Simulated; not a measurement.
Start from `C=COC=O` and change one atom or group to get `O=COCO`.

PBE0-D4/def2-TZVP geometries, multiplicity 1. Each molecule was computed in one conformer, which needn't be the lowest.

```
                                                                                  property  `C=COC=O`
                                                         HOMO energy (PBE/def2-TZVPP) / eV      -6.50
                                                      HOMO–LUMO gap (PBE0/def2-TZVPP) / eV       6.95
                                                     HOMO–LUMO gap (B3LYP/def2-TZVPP) / eV       6.46
                                                        LUMO energy (PBE0/def2-TZVPP) / eV      -0.69
                                                        HOMO energy (PBE0/def2-TZVPP) / eV      -7.64
ideal-gas entropy at 298 K and 1 bar (rigid rotor, harmonic PBE0-D4/def2-TZVP) / J/(mol·K)        303
```

**Question.** What does the change do to each property? (Best estimate.)

**Answer.** Computed: 
| property | `O=COCO` | shift |
| --- | --- | --- |
| HOMO energy (PBE/def2-TZVPP) / eV | -6.86 | -0.36 |
| HOMO–LUMO gap (PBE0/def2-TZVPP) / eV | 8.22 | 1.27 |
| HOMO–LUMO gap (B3LYP/def2-TZVPP) / eV | 7.66 | 1.20 |
| LUMO energy (PBE0/def2-TZVPP) / eV | -0.33 | 0.36 |
| HOMO energy (PBE0/def2-TZVPP) / eV | -8.55 | -0.91 |
| ideal-gas entropy at 298 K and 1 bar (rigid rotor, harmonic PBE0-D4/def2-TZVP) / J/(mol·K) | 299 | -4 |

With PBE0 the HOMO falls by 0.91 eV and the LUMO rises by 0.36 eV, so the gap widens by about 1.27 eV. PBE moves the HOMO by -0.36 eV and ωB97M-V by -1.09 eV.

B3LYP here is the variant with VWN-RPA as its local correlation; programs differ in this.

Positive LUMOs are unbound, so they and the gaps depend on the basis.

Wall-clock times of runs on species here (9 atoms): PBE0-D4/def2-TZVPP single point (2 runs), 3 to 6 s each; B97M-V/def2-TZVPP single point (2 runs), 11 to 15 s each; wB97M-V/def2-TZVPP single point (2 runs), 12 to 18 s each; PBE0-D4/def2-TZVP relaxation (2 runs), 28 to 57 s each; PBE0-D4/def2-TZVP vibrational analysis (2 runs), 2.3 to 4.2 min each. They ran on 2 threads of Arm Neoverse V1 or Intel Xeon Platinum 8259CL. The hosts were shared with other jobs. The program was a development build.
